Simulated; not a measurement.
**Molecular dynamics of FH$_{7}$Si$_{2}$**

Input file:

```yaml
crystal:
  periodic: [false, false, false]
  atoms:
    - { symbol: Si, position_ang: [-0.1752, -0.8697, 0.1949] }
    - { symbol: F, position_ang: [1.6728, -0.6597, -0.5491] }
    - { symbol: H, position_ang: [-0.211, -2.0181, -0.6961] }
    - { symbol: H, position_ang: [-1.111, -1.2875, 1.264] }
    - { symbol: Si, position_ang: [-0.6824, 1.2768, -0.467] }
    - { symbol: H, position_ang: [1.7633, -0.8229, 0.6457] }
    - { symbol: H, position_ang: [1.2166, -0.9428, 1.4495] }
    - { symbol: H, position_ang: [-0.1943, 2.2806, 0.4847] }
    - { symbol: H, position_ang: [-0.1398, 1.6251, -1.7796] }
    - { symbol: H, position_ang: [-2.139, 1.4181, -0.5469] }
magnetization:
  spin_polarized: true
basis:
  gaussian: { orbitals: STO-3G }
hamiltonian:
  xc: blyp
  dispersion: d4
md:
  timestep: 0.5
  n_steps: 150
  ensemble: nve
  temperature: 1000.0
  initial_velocities: maxwell_boltzmann
  seed: 41777
```

Launched with:

```bash
$ dft run input.yaml --threads 1 --pin off --max-ram 2048MiB --backend cpu --events-out ev --progress --plain --runs-dir out
```

It starts from a rough guess of a transition structure, not a stationary point.

Output, in part (step lines, the closing report, with atoms numbered from 0):

```
md step     0: t =     0.00 fs  T =  1000.0 K  F+E_penalty+E_count = -18357.75694219 eV  E_kin = 1.034080 eV  conserved = -18356.72286220 eV  (24 SCF iters)
[... lines left out ...]
Total energy: -18358.63252234 eV, -674.6673012679 hartree
Atom 0 at    -0.803160    -0.727577     0.455079 Å, force    -0.103647    -4.108216     1.184492 eV/Å
Atom 1 at     2.955430    -0.907822    -0.938636 Å, force    -1.718943     0.551194    -0.379012 eV/Å
Atom 2 at    -1.110083    -1.896051    -0.480560 Å, force     0.453022     1.415358     0.445900 eV/Å
Atom 3 at    -1.919294    -0.920301     1.413690 Å, force     0.501928     0.414289    -0.235859 eV/Å
Atom 4 at    -0.838524     1.290385    -0.402422 Å, force     0.105154     1.790530    -2.213225 eV/Å
Atom 5 at     1.970003    -0.593240    -1.158896 Å, force     1.711199    -0.545502     0.383748 eV/Å
Atom 6 at     0.434671    -1.245603     1.205486 Å, force    -1.115192     1.016751    -0.844314 eV/Å
Atom 7 at    -1.582286     2.198708     0.522403 Å, force     0.491819    -0.410569    -0.641884 eV/Å
Atom 8 at     0.602617     1.760678    -0.558113 Å, force    -1.421400    -0.212424     0.059326 eV/Å
Atom 9 at    -1.539101     1.286478    -1.829322 Å, force     1.096061     0.088588     2.240827 eV/Å
Dipole moment:    -0.175900     0.210581    -0.075493 e Å
```

The steps, from the saved trajectory:

```tsv
time (fs)	T (K)	potential energy less start (eV)	conserved less start (meV/atom)
0.0	1000	0.000	0.00
2.5	797	0.214	0.32
5.0	1059	-0.061	-0.02
7.5	1498	-0.516	-0.17
10.0	1266	-0.275	0.03
12.5	1526	-0.547	-0.27
15.0	1570	-0.591	-0.13
17.5	1086	-0.088	0.13
20.0	1158	-0.162	0.14
22.5	1369	-0.384	-0.33
25.0	1237	-0.239	0.57
27.5	2013	-1.054	-0.69
30.0	1554	-0.570	0.33
32.5	1738	-0.764	-0.06
35.0	1880	-0.909	0.02
37.5	1644	-0.665	0.14
40.0	1891	-0.926	-0.41
42.5	1805	-0.832	-0.02
45.0	1608	-0.627	0.13
47.5	1718	-0.741	0.07
50.0	1738	-0.766	-0.32
52.5	1569	-0.588	0.09
55.0	1827	-0.858	-0.26
57.5	1522	-0.538	0.15
60.0	1614	-0.634	0.09
62.5	1904	-0.936	-0.08
65.0	1778	-0.804	0.10
67.5	1789	-0.817	-0.14
70.0	1767	-0.795	-0.16
72.5	1572	-0.588	0.28
75.0	1846	-0.875	-0.07
```

The run went to its last step. The conserved energy stayed within 0.76 meV per atom of its start (net change -0.07 meV per atom), so the integration is sound. The system heated up, since it started high on the potential surface and ran downhill. A run of 0.075 ps of so small a system gives no equilibrium averages. The orbitals stay closed-shell, which can raise the energy where a bond breaks towards radicals; this wasn't checked here. Limits of this set-up: minimal basis.

The step under study would form Si1–H7, F2–H6 and break Si1–F2, H6–H7. These pairs go: Si1–H7 1.88 → 1.54 Å, F2–H6 1.21 → 1.06 Å, Si1–F2 2.00 → 4.01 Å, H6–H7 0.98 → 2.89 Å. In the last frame they stand as after the step (other bonds may differ from the relaxed reactants and products). It ends as FH + H6Si2. Pairs count as bonded within 1.25 times the sum of covalent radii (0.12 Å more for H–H).

Last frame:

```xyz
10
Properties=species:S:1:pos:R:3
Si -0.803 -0.728 0.455
F 2.955 -0.908 -0.939
H -1.110 -1.896 -0.481
H -1.919 -0.920 1.414
Si -0.839 1.290 -0.402
H 1.970 -0.593 -1.159
H 0.435 -1.246 1.206
H -1.582 2.199 0.522
H 0.603 1.761 -0.558
H -1.539 1.286 -1.829
```

The run took 7.7 min on 1 thread of Arm Neoverse N1 (shared host), peak memory 0.11 GiB.
